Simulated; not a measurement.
Input file:

```yaml
crystal:
  periodic: [false, false, false]
  atoms:
    - {symbol: N, position_ang: [0.000000, -0.244882, 3.186187]}
    - {symbol: Ga, position_ang: [0.000000, 0.025770, -0.694486]}
    - {symbol: H, position_ang: [0.000000, 1.620319, 3.763778]}
basis:
  gaussian: {orbitals: cc-pVDZ, fitting: {mean_field: def2-universal-jkfit}, point_charges: [{charge: -1.00, position_ang: [3.971, -0.481, -0.191]}]}
total_charge: 1
magnetization: {spin_polarized: false, initial_magnetization: 2}
hamiltonian: {pseudopotentials: {relativity: none}}
correlation: {method: fic_nevpt4_sd, electrons: outside_noble_gas, active_space: {window: {electrons: 8, orbitals: 5}, states: [{multiplicity: 3, weights: [1, 1, 0.5]}], root: 0}}
```

```sh
$ dft run in.yaml --threads 1 --pin off --events-out ev --progress --plain --max-ram 2393MiB
```

**Question.** How does this run end?

**Answer.** Converged. The input was made wrong on purpose (coordinates in the wrong unit), so the run isn't a sound calculation of what was asked.
```
361 factors; integrals over basis functions are off by at most 6.1e-1 eV
mean field evaluation 1: about -53797.9152 eV, gradient 6.1e1 eV
mean field evaluation 2: about -53686.6941 eV, gradient 9.4e1 eV
mean field evaluation 4: about -53809.4339 eV, gradient 3.0e1 eV
mean field evaluation 8: about -53820.6615 eV, gradient 4.7e0 eV
mean field evaluation 16: about -53820.8313 eV, gradient 1.2e-4 eV
mean field evaluation 32: about -53820.7963 eV, gradient 1.4e0 eV
mean field evaluation 64: about -53820.2485 eV, gradient 4.7e0 eV
mean field evaluation 96: about -53820.6452 eV, gradient 3.7e0 eV
mean field evaluation 128: about -53820.8311 eV, gradient 7.9e-2 eV
mean field -53821.99910597 eV, -1977.9219852833 hartree, gradient 8.9e-6 eV, S^2 2.000000; 16 other end points of the search recorded, 0 dependent functions left out
reference -53821.99910597 eV, -1977.9219852833 hartree; 20, 18 occupied and 26, 28 virtual orbitals, 361 factors
state -53821.35046822 eV, -1977.8981482853 hartree
state -53819.67084249 eV, -1977.8364231785 hartree
state -53819.40937784 eV, -1977.8268145297 hartree
state -53821.35046822 eV, -1977.8981482853 hartree; corrected -53827.83972961 eV, -1978.1366242429 hartree
state -53819.67084249 eV, -1977.8364231785 hartree; corrected -53824.70297599 eV, -1978.0213506737 hartree
state -53819.40937784 eV, -1977.8268145297 hartree; corrected -53824.48926830 eV, -1978.0134970608 hartree
Total energy: -53827.83972961 eV, -1978.1366242429 hartree
```
Before any correction even the lowest state lies above the reference determinant, by 0.65 eV, so the averaged orbitals or the space serve it badly.

Cost: the calculation behind this (3 atoms in its input) needed 3.6 s of wall time on one thread of Arm Neoverse V2. The host was shared with other jobs. The program was a development build.
